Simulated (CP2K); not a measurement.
# BH2Cl (SMILES BCl) at GFN2-xTB

What is the vertical ionisation energy of BH2Cl at GFN2-xTB? 

The results are computed with CP2K 2026.2.

3 further runs of the same task are left out: 1 that didn't finish, 2 set aside as unsound or not needed. Runs told in other sessions of the task aren't counted.

**1. The structure to begin with**

BH2Cl: 4 atoms, total charge 0, spin state singlet. As SMILES, `BCl`. The shape is that of a PBE0-D4/def2-TZVP optimisation.

Bond lengths: B1–Cl2 1.733 Å, B1–H3 1.190 Å, B1–H4 1.190 Å. Angles: Cl2–B1–H3 118.1°, Cl2–B1–H4 118.1°, H3–B1–H4 123.7°.

**2. A single-point energy at GFN2-xTB**

Input file job.inp:

```
&GLOBAL
  PROJECT_NAME job
  RUN_TYPE ENERGY
  PRINT_LEVEL MEDIUM
&END
&FORCE_EVAL
  METHOD QUICKSTEP
  &DFT
    &QS
      METHOD XTB
      EPS_DEFAULT 1.0E-10
      &XTB
        GFN_TYPE TBLITE
        &TBLITE
          METHOD GFN2
        &END
        CHECK_ATOMIC_CHARGES F
      &END
    &END
    &POISSON
      PERIODIC NONE
      POISSON_SOLVER ANALYTIC
    &END
    &SCF
      SCF_GUESS ATOMIC
      EPS_SCF 1.0E-06
      MAX_SCF 150
      ADDED_MOS 8
      &DIAGONALIZATION
        ALGORITHM STANDARD
      &END
      &MIXING
        METHOD DIRECT_P_MIXING
        ALPHA 0.4
      &END
      &SMEAR ON
        METHOD FERMI_DIRAC
        ELECTRONIC_TEMPERATURE [K] 300
      &END
    &END
    &PRINT
      &MOMENTS
        PERIODIC F
        REFERENCE COM
        MAX_MOMENT 1
      &END
      &MO ON
        ENERGIES T
        OCCUPATION_NUMBERS T
        NDIGITS 6
        &EACH
          QS_SCF 0
        &END
        ADD_LAST NUMERIC
      &END
      &HIRSHFELD OFF
      &END
    &END
  &END
  &SUBSYS
    &CELL
      ABC 14.5 13.4 13.6
      PERIODIC NONE
    &END
    &COORD
      B      7.003900     6.565050     6.817400
      Cl     8.485600     6.148050     7.613900
      H      6.014400     5.983850     7.133100
      H      7.034000     7.416150     5.986100
    &END
  &END
&END
```

Started as:

```bash
OMP_NUM_THREADS=1 cp2k.psmp -i job.inp > job.out 2>&1
```

The log of the run:

```text
CP2K| version string:                                       CP2K version 2026.2
[...]
 GLOBAL| Method name                                                        CP2K
[...]
 GLOBAL| Run type                                                         ENERGY
[...]
                             - Atoms:                                          4
[...]
                             - Spherical basis functions:                     15
[...]
 Number of electrons:                                                         12
[...]
  *** SCF run converged in    16 steps ***
[...]
  Fermi energy:                                                -0.31619954635530
[...]
 TB_DIPOLE| Moment [Debye]         -1.05859285       0.29803410      -0.56917246
 TB_DIPOLE| Derivative [a.u.]       0.00000000       0.00000000       0.00000000
[...]
 ENERGY| Total FORCE_EVAL ( QS ) energy [hartree]             -6.825506644523135
[...]
```

Wall time 0.79 s (1 thread of Intel Xeon 6975P-C (Granite Rapids), shared host); peak memory 0.19 GiB.

**3. The doublet cation, same level**

Input file gas.inp:

```
&FORCE_EVAL
 METHOD Quickstep
 &DFT
  CHARGE 1
  MULTIPLICITY 2
  UKS T
  ! Quickstep
  &QS
   METHOD XTB
   EPS_DEFAULT 1.0E-10
   &XTB
    GFN_TYPE TBLITE
    &TBLITE
     METHOD GFN2
    &END
    CHECK_ATOMIC_CHARGES F
   &END
  &END
  &POISSON
   PERIODIC NONE
   POISSON_SOLVER ANALYTIC
  &END
  ! self-consistent field
  &SCF
   SCF_GUESS ATOMIC
   EPS_SCF 1.0E-06
   MAX_SCF 150
   ADDED_MOS 8
   &DIAGONALIZATION
    ALGORITHM STANDARD
   &END
   &MIXING
    METHOD DIRECT_P_MIXING
    ALPHA 0.4
   &END
   &SMEAR ON
    METHOD FERMI_DIRAC
    ELECTRONIC_TEMPERATURE [K] 300
    FIXED_MAGNETIC_MOMENT 1.0
   &END
  &END
  &PRINT
   &MOMENTS
    PERIODIC F
    REFERENCE COM
    MAX_MOMENT 1
   &END
   &MO ON
    ENERGIES T
    OCCUPATION_NUMBERS T
    NDIGITS 6
    &EACH
     QS_SCF 0
    &END
    ADD_LAST NUMERIC
   &END
   &HIRSHFELD OFF
   &END
  &END
 &END
 ! atoms, cell and kinds
 &SUBSYS
  &CELL
   ABC 14.5 13.4 13.6
   PERIODIC NONE
  &END
  &COORD
   B      7.003900     6.565050     6.817400
   Cl     8.485600     6.148050     7.613900
   H      6.014400     5.983850     7.133100
   H      7.034000     7.416150     5.986100
  &END
 &END
&END
&GLOBAL
 PROJECT gas
 RUN_TYPE ENERGY
 PRINT_LEVEL MEDIUM
&END
```

Started as:

```bash
OMP_NUM_THREADS=1 cp2k.psmp gas.inp > gas.out
```

The log of the run:

```text
CP2K| version string:                                       CP2K version 2026.2
[...]
 GLOBAL| Method name                                                        CP2K
[...]
 GLOBAL| Run type                                                         ENERGY
[...]
                             - Atoms:                                          4
[...]
                             - Spherical basis functions:                     15
[...]
 Number of electrons:                                                          6
[...]
  *** SCF run converged in    21 steps ***
[...]
  Fermi energy:                                                -0.64987667117515
[...]
 TB_DIPOLE| Moment [Debye]         -3.61520494       1.01725986      -1.94318232
 TB_DIPOLE| Derivative [a.u.]       0.00000000       0.00000000       0.00000000
[...]
 ENERGY| Total FORCE_EVAL ( QS ) energy [hartree]             -6.280561794942813
[...]
```

It took 0.78 s on 1 thread of Intel Xeon 6975P-C (Granite Rapids), shared host; peak memory 0.19 GiB.

**4. Summary of results**

Level: GFN2-xTB.

| quantity | value |
| --- | --- |
| singlet BH2Cl: total energy | -6.82551 Eh |
| singlet BH2Cl: dipole moment (from atomic charges alone) | 1.24 D |
| singlet BH2Cl: HOMO energy | -11.37 eV |
| singlet BH2Cl: LUMO energy | -7.69 eV |
| singlet BH2Cl: HOMO–LUMO gap | 3.67 eV |
| singlet BH2Cl: dispersion energy | -2.90 kJ/mol |
| doublet cation: total energy | -6.28056 Eh |
| doublet cation: HOMO energy (highest over α and β) | -18.85 eV |
| doublet cation: LUMO energy (lowest over α and β) | -18.39 eV |
| doublet cation: dispersion energy | -1.74 kJ/mol |
| vertical ionisation energy (to the doublet cation) | 14.829 eV |

What this shows: Removing an electron at fixed nuclei costs 14.83 eV (342 kcal/mol). No empirical shift is applied, and without it xTB methods put this difference several eV too high. The dipole (singlet BH2Cl) comes from point charges on the atoms alone, without atomic dipoles, so it is partial.
